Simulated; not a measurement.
Input file for the program: U-r2SCAN/cc-pV(T+d)Z on AlH3 (SMILES [AlH3]), a point of a bond scan (R = 5.056 Å). Files ending in .json are basis or fitting sets from the Basis Set Exchange.

Input:
```yaml
crystal:
  periodic: [false, false, false]
  atoms:
    - {symbol: Al, position_ang: [0.00000000, 0.00000000, -0.00000000]}
    - {symbol: H, position_ang: [5.03471526, -0.46768288, -0.00504400]}
    - {symbol: H, position_ang: [-0.91324451, -1.28948502, 0.00099481]}
    - {symbol: H, position_ang: [-0.66010401, 1.43563592, 0.00058143]}
basis:
  gaussian:
    orbitals: cc-pV_T+d_Z.json
hamiltonian:
  xc: {name: r2SCAN}
magnetization: {spin_polarized: true, initial_magnetization: 0}
```

It printed:

```
WARN dft: RAYON_NUM_THREADS=2 ignored (pool sized by the plan → 2); use --threads N
Functional definition: r2SCAN
integrals: 0.01 GiB planned
466 factors; their error is unknown
mean field: 0.20 GiB planned
mean field evaluation 1: about -6633.4844 eV, gradient 1.6e1 eV
mean field evaluation 2: about -6626.2777 eV, gradient 2.1e1 eV
mean field evaluation 4: about -6633.4114 eV, gradient 1.4e1 eV
mean field evaluation 8: about -6639.2069 eV, gradient 6.6e-2 eV
mean field evaluation 16: about -6640.4102 eV, gradient 1.6e0 eV
mean field evaluation 32: about -6640.5944 eV, gradient 3.5e-3 eV
mean field -6640.59435416 eV, -244.0373413590 hartree, gradient 1.6e-5 eV, S^2 0.995964; 3 other end points of the search recorded, 0 dependent functions left out
reference -6640.59437505 eV, -244.0373421266 hartree; 8, 8 occupied and 73, 73 virtual orbitals, 466 factors
Total energy: -6640.59437505 eV, -244.0373421266 hartree
```

The run converged. Its determinant has ⟨S²⟩ = 1.00, a mixture of spin states.

Cost: about 3 core-seconds (a rough figure).
